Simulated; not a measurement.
Input file for the program: R-r2SCAN/def2-TZVPPD on SO2 (SMILES O=S=O) with ghost functions, monomers drawn apart or pushed together. Files ending in .json are basis or fitting sets from the Basis Set Exchange.

Input:
```yaml
crystal:
  periodic: [false, false, false]
  atoms:
    - {symbol: O, position_ang: [1.09761530, 0.96675209, 0.72807596]}
    - {symbol: S, position_ang: [0.47023651, 0.35730536, -0.41449356]}
    - {symbol: O, position_ang: [-0.91787710, -0.00945617, -0.32984835]}
basis:
  gaussian:
    orbitals: def2-TZVPPD.json
    ghost_atoms:
      - {symbol: H, position_ang: [-0.41789038, -0.64260375, 3.14928214]}
      - {symbol: H, position_ang: [-0.22190056, -0.18314207, 2.59765487]}
hamiltonian:
  xc: {name: r2SCAN}
scf: {lower_state_search: off}
```

The head of its log:

```
WARN dft: RAYON_NUM_THREADS=2 ignored (pool sized by the plan → 2); use --threads N
Functional definition: r2SCAN
these checks for a lower state are left out or cut short: stability, starts, cluster_reference, orbital_swaps, neighbouring_geometries, increment
integrals: 0.07 GiB planned
790 factors; their error is unknown
mean field: 0.54 GiB planned
mean field evaluation 1: about -14919.7216 eV, gradient 7.4e1 eV
mean field evaluation 2: about -14876.1016 eV, gradient 1.7e2 eV
```

Task: Give the final energy of this run.

Result: -548.6182 hartree.
